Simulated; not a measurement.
Rock-salt PbSe: smallest direct gap on the k points sampled by level of theory

No measured value is used here.

```
level (code)            value (eV)  cell (Å³/atom)
----------------------  ----------  --------------
PBE                  0.29           28.71
PBEsol-D3(BJ)        0.03           27.32
r²SCAN-D4            0.62           29.10
PBE0+SOC             0.64           28.71
G0W0@PBEsol          0.58           28.67
```

Computed values are for a static lattice. Spin–orbit coupling is included only where a level's name says +SOC; with heavier elements it mostly lowers gaps and can invert bands.  G0W0@PBEsol: filled d or f shells below the valence bands can shift G0W0 gaps through exchange with them, which wasn't tested here. Values are at the measured cell; PBEsol-D3(BJ) at the level's own equilibrium cell; r²SCAN-D4 at the level's own equilibrium cell. Cutoffs and k meshes differ between the levels. The program's density-functional and Hartree–Fock values are scalar-relativistic unless marked +SOC, with PAW data made under PBE.

The program is a first-principles code.
